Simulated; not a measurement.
Relaxation of C3H4O (8 atoms, charge 0, multiplicity 1), to a largest force component of 0.015 eV/Å in at most 40 steps.

Method: RKS r2SCAN/def2-SVP.

```xyz
8
Properties=species:S:1:pos:R:3:forces:R:3
C 0.318 1.548 -1.272 -1.69 8.78 -4.30
C 0.482 0.528 -0.770 1.53 -7.86 3.58
O 0.706 -0.647 -0.221 1.08 1.37 -2.19
C -0.151 -0.933 0.790 -1.08 -2.08 2.70
H 0.085 2.527 -1.763 0.45 -1.47 0.74
H -1.206 -1.050 0.494 -0.06 0.21 -0.30
H -0.086 -0.202 1.603 -0.08 0.32 0.19
H 0.155 -1.925 1.234 -0.15 0.74 -0.41
```

Where does it end, and by what steps?

The forces met the threshold. After 7 steps the energy has fallen by 0.452 eV; C4 moved furthest, 0.08 Å. The start is strongly strained (largest force component 9 eV/Å).

```csv
step,energy less start (eV),largest force component (eV/Å),accepted
0,0.0000,8.781,yes
1,-0.4056,1.385,yes
2,-0.4443,0.450,yes
3,-0.4468,0.129,yes
4,-0.4508,0.087,yes
5,-0.4507,0.113,no
6,-0.4513,0.017,yes
7,-0.4515,0.002,yes
```

```xyz
8
Properties=species:S:1:pos:R:3
C 0.285 1.599 -1.318
C 0.480 0.528 -0.780
O 0.713 -0.619 -0.224
C -0.167 -0.976 0.854
H 0.125 2.541 -1.805
H -1.205 -1.040 0.493
H -0.099 -0.231 1.663
H 0.170 -1.955 1.212
```

Whether the end is a true minimum wasn't checked by a vibrational analysis.

Run time: 26 s on 1 thread of Arm Neoverse V1 (shared host), peak memory 0.14 GiB.
